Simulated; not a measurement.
Reaction: C2H5Cl (SMILES CCCl) → CH2Cl (SMILES Cl[CH2], doublet) + CH3 (SMILES [CH3], doublet) (the C-C bond breaks)
Each species at its own B3LYP-D3(BJ)/def2-TZVP minimum.

Total energies in hartree. Open shells are spin-unrestricted; no spin-orbit coupling. Cores are frozen in correlated methods. No relativity.

```tsv
species	HF/cc-pV(T+d)Z	CCSD(T)/cc-pV(T+d)Z	HF/cc-pV(Q+d)Z	CCSD(T)/cc-pV(Q+d)Z	CCSD(T)/cc-pV(D+d)Z	CCSDT(Q)/cc-pV(D+d)Z
1: C2H5Cl (SMILES CCCl)	-538.19992	-538.81133	-538.20875	-538.85913	-538.64789	-538.64948
2: CH2Cl (SMILES [CH2]Cl, doublet)	-498.51663	-498.90011	-498.52303	-498.93482	-498.78429	-498.78553
3: CH3 (SMILES [CH3], doublet)	-39.57748	-39.76098	-39.58026	-39.77245	-39.71583	-39.71634
```

Problem. Work out the bond dissociation energy (enthalpy at 298 K, B3LYP-D3(BJ) rigid-rotor harmonic-oscillator terms) in kJ/mol: take Hartree-Fock from cc-pV(Q+d)Z, extrapolate the CCSD(T) correlation energy as X^-3 (X = 3, 4), and add CCSDT(Q) - CCSD(T) in cc-pV(D+d)Z. The further terms named in the bracket sum to -0.01059 hartree. 1 hartree = 2625.5 kJ/mol.

Solution. 
Species 1: correlation (64·(-0.65038) - 27·(-0.61141))/37 = -0.67882; step -0.00159; E1 = -538.20875 + (-0.67882) + (-0.00159) = -538.88916
Species 2: correlation (64·(-0.41179) - 27·(-0.38348))/37 = -0.43245; step -0.00124; E2 = -498.52303 + (-0.43245) + (-0.00124) = -498.95672
Species 3: correlation (64·(-0.19219) - 27·(-0.18350))/37 = -0.19853; step -0.00051; E3 = -39.58026 + (-0.19853) + (-0.00051) = -39.77930
-1·E1 +1·E2 +1·E3 -0.01059 = 0.14255 hartree = 374.3 kJ/mol.
